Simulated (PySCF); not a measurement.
# PH (SMILES [PH]) at UM06-2X/ccECP-cc-pVDZ (core potential)

Aim: the vertical ionisation energy of PH at UM06-2X/ccECP-cc-pVDZ (core potential), from 2 runs. Input form: a Python script.

The calculation is run with PySCF 2.14.0.

6 further runs of the same task are left out: 6 set aside as unsound or not needed.

## Step 1: The structure to begin with

PH has 2 atoms, charge 0, and is taken as a triplet. As SMILES, `[PH]`. Geometry: relaxed at GFN2-xTB.

Bond lengths: P1–H2 1.399 Å.

## Step 2: The energy at UM06-2X/ccECP-cc-pVDZ (core potential)

The input, mol.xyz:

```xyz
2

P      0.000000     0.000000     0.000000
H      0.000000     0.000000     1.399070
```

The input, run.py:

```python
from pyscf import gto, dft

mol = gto.M(
    atom='mol.xyz',
    basis='ccecp-cc-pvdz',
    charge=0,
    spin=2,
    ecp={'P': 'ccecp', 'H': 'ccecp'},
    max_memory=1860,
    verbose=3,
)

mf = dft.UKS(mol)
mf.xc = 'm06-2x'
mf.grids.level = 5
mf.conv_tol = 1e-10
mf.kernel()
if not mf.converged:
    mf = mf.newton().run(mf.mo_coeff, mf.mo_occ)

energy = mf.e_tot
print(f'total energy: {energy:.8f} hartree')
```

Started as:

```console
$ OMP_NUM_THREADS=1 python run.py
```

The log of the run:

```text
WARN: HOMO -0.19792210651351 >= LUMO -0.197922106513511

converged SCF energy = -7.02036539080989  <S^2> = 2.0034142  2S+1 = 3.0022753
total energy: -7.02036539 hartree
```

Wall time 2.6 s (1 thread of Arm Neoverse V1, shared host); peak memory 0.19 GiB.

## Step 3: The doublet cation at the same level

The input, job.py:

```python
from pyscf import gto, dft

molecule = gto.M(
    atom='P 0.000000 0.000000 0.000000; H 0.000000 0.000000 1.399070',
    verbose=3,
    basis='ccecp-cc-pvdz',
    charge=1,
    spin=1,
    max_memory=1860,
    ecp='ccecp',
)

mf = dft.UKS(molecule, xc='m06-2x')
mf.grids.level = 5
mf.conv_tol = 1e-10
mf.kernel()
if not mf.converged:
    mf = mf.newton().run(mf.mo_coeff, mf.mo_occ)

etot = mf.e_tot
print('E = %.10f Eh' % etot)
```

Started as:

```console
$ OMP_NUM_THREADS=1 python job.py
```

The log of the run:

```text
converged SCF energy = -6.65037650459537  <S^2> = 0.75244606  2S+1 = 2.0024446
E = -6.6503765046 Eh
```

Run time: 2.6 s. Hardware: 1 thread of Arm Neoverse V1, shared host; peak memory 0.19 GiB.

## Step 4: Outcome

Level: UM06-2X/ccECP-cc-pVDZ (core potential).

```
                                          quantity        value
                          triplet PH: total energy  -7.02037 Eh
                         triplet PH: dipole moment       0.73 D
    triplet PH: HOMO energy (highest over α and β)     -7.97 eV
     triplet PH: LUMO energy (lowest over α and β)     -1.63 eV
                                  triplet PH: ⟨S²⟩        2.003
                      doublet cation: total energy  -6.65038 Eh
doublet cation: HOMO energy (highest over α and β)    -16.84 eV
 doublet cation: LUMO energy (lowest over α and β)    -12.08 eV
                              doublet cation: ⟨S²⟩        0.752
vertical ionisation energy (to the doublet cation)    10.068 eV
```

The vertical ionisation energy comes to 10.07 eV (971 kJ/mol).
